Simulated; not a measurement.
System: 1T (CdI2-type) CdI₂. Method: r²SCAN (plane waves, PAW).

Settings: plane-wave cutoff 560 eV, 12×12×6 k mesh (along the axes of the cell as run), Fermi–Dirac smearing 0.01 eV, scalar-relativistic PAW data made under PBE.

Cell (relaxed at this level):

Space group P-3m1 (No. 164); a = b = 4.2882 Å, c = 7.1933 Å, α = β = 90.00°, γ = 120.00°

```json
[
 {"atom": "Cd", "site": "1a", "symmetry": "-3m.", "x": "0.0000", "y": "0.0000", "z": "0.0000"},
 {"atom": "I", "site": "2d", "symmetry": "3m.", "x": "0.3333", "y": "0.6667", "z": "0.2384"}
]
```

Estimate the bulk modulus, band gap, smallest direct gap on the k points sampled and Γ–Γ gap that the calculation returns.


- bulk modulus = 8.61 GPa
- band gap = 2.84 eV
- smallest direct gap on the k points sampled = 3.14 eV
- Γ–Γ gap = 3.16 eV

Note: for a layered or molecular solid the relaxed cell lies over 5 % above the published volume, where the minimum can be shallow; the cell comes from a level without a dispersion term, which matters for the spacing of layers, chains or molecules; the bulk modulus comes from volumes at which shape and atoms were relaxed.

Spin–orbit coupling is not included; with these elements it can move the gap by several tenths of an eV or more.

The computed numbers hold no vibrational or temperature effects.

The program is a quantum-chemistry and plane-wave code.
